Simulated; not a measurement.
in.yaml

```yaml
crystal:
  periodic: [false, false, false]
  atoms:
    - {symbol: B, position_ang: [0.000000, 0.000000, 0.207806]}
    - {symbol: Be, position_ang: [0.000000, 0.000000, -1.605007]}
    - {symbol: H, position_ang: [0.000000, 0.000000, 1.397201]}
basis:
  gaussian: {orbitals: cc-pVDZ}
total_charge: 1
magnetization: {spin_polarized: true, initial_magnetization: 1}
correlation: {method: bccd, electrons: all}
```

```sh
$ dft run in.yaml --threads 1 --pin off --events-out ev --progress --plain --max-ram 2393MiB
```

Log:

```
307 factors; integrals over basis functions are off by at most 1.1e-3 eV
mean field evaluation 1: about -1073.4205 eV, gradient 9.3e0 eV
mean field evaluation 2: about -1073.4363 eV, gradient 9.3e0 eV
mean field evaluation 4: about -1074.4269 eV, gradient 1.1e0 eV
mean field evaluation 8: about -1074.4943 eV, gradient 1.7e-1 eV
mean field evaluation 16: about -1074.4950 eV, gradient 6.3e-1 eV
mean field evaluation 32: about -1074.7946 eV, gradient 1.1e-3 eV
mean field evaluation 64: about -1074.4966 eV, gradient 1.8e-5 eV
mean field evaluation 96: about -1074.4956 eV, gradient 1.2e-1 eV
mean field evaluation 128: about -1074.4966 eV, gradient 3.3e-3 eV
mean field evaluation 160: about -1070.1433 eV, gradient 9.8e-2 eV
mean field evaluation 192: about -1074.4938 eV, gradient 3.9e-1 eV
mean field evaluation 224: about -1064.1258 eV, gradient 4.9e-3 eV
mean field evaluation 256: about -1070.2006 eV, gradient 1.2e0 eV
mean field -1074.79455630 eV, -39.4979714221 hartree, gradient 1.6e-6 eV, S^2 0.750449; 8 other end points of the search recorded, 0 dependent functions left out
determinant -1074.79455630 eV, -39.4979714221 hartree, with singles and doubles -1077.11238521 eV, -39.5831500635 hartree
determinant -1074.49659386 eV, -39.4870215044 hartree, with singles and doubles -1077.12156936 eV, -39.5834875746 hartree
determinant -1074.79455630 eV, -39.4979714221 hartree, with singles and doubles -1077.09145814 eV, -39.5823810078 hartree
determinant -1074.49659386 eV, -39.4870215044 hartree, with singles and doubles -1077.10216524 eV, -39.5827744866 hartree
reference -1074.79455630 eV, -39.4979714221 hartree; 5, 4 occupied and 28, 29 virtual orbitals, 307 factors
second order -1.68536068 eV of doubles, -0.00000000 eV of singles
cycle   1  -2.29700550 eV  change   -1.0e-4 eV  update   8.2e-4
cycle   2  -2.29675058 eV  change    2.5e-4 eV  update   2.3e-4
cycle   3  -2.29674303 eV  change    7.5e-6 eV  update   7.9e-5
cycle   4  -2.29677517 eV  change   -3.2e-5 eV  update   2.7e-5
cycle   5  -2.29678098 eV  change   -5.8e-6 eV  update   8.0e-6
Total energy: -1077.09133728 eV, -39.5823765662 hartree
```

Ran on 1 thread of AMD EPYC 9B45, shared host: 0.6 s wall, 0.11 GiB peak host memory.
